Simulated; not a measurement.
## Relaxing TaIn

The calculation used DFT PBE, scalar-relativistic, plane waves, PAW. Cutoff 420 eV, Γ-centred k mesh, Gaussian smearing, no spin polarisation in the final step.

The start puts TaIn on the zinc blende structure type (F-43m, No. 216), with Ta in place of Zn, In in place of S, at a guessed volume.

```
CELL_PARAMETERS angstrom
0.00000 2.83731 2.83731
2.83731 0.00000 2.83731
2.83731 2.83731 0.00000
ATOMIC_POSITIONS crystal
Ta 0.00000 0.00000 0.00000
In 0.75000 0.75000 0.75000
```

Cell and atoms relax at zero pressure; the relaxation can't lower the symmetry of the start. After a coarse first stage the cell is made exact in the group found at 0.06 Å.

Formation energies are uncorrected and refer to the elements' standard structures at the same level.

Which crystal results?

It keeps F-43m (No. 216). The result has the zinc blende structure. Conventional cell: a = 6.308 Å. Ta is coordinated by 4 In at 2.73 Å; around In lie 4 Ta at 2.73 Å.

Space group F-43m (No. 216). a = 6.308 Å, b = 6.308 Å, c = 6.308 Å, α = 90.00°, β = 90.00°, γ = 90.00°
| atom | site | symmetry | x | y | z |
| --- | --- | --- | --- | --- | --- |
| Ta | 4a | -43m | 0.0000 | 0.0000 | 0.0000 |
| In | 4c | -43m | 0.2500 | 0.2500 | 0.2500 |

What are its volume, energy, density and gap?

The volume per atom is 31.37 Å³. The density is 7.83 g/cm³. The energy over the elements is 2.09 eV/atom and the gap on the 16×16×16 mesh is 0 eV (a metal).

The final run used a 16×16×16 mesh on its 2-atom cell and 0.10 eV smearing. The k mesh leaves about 4 meV/atom of noise in metals. Spin–orbit coupling is left out. A structure relaxed within its symmetry needn't be a true minimum.

Cost: 3 runs of about 1.4 core-minutes in all, on Arm Neoverse V1 (shared hosts).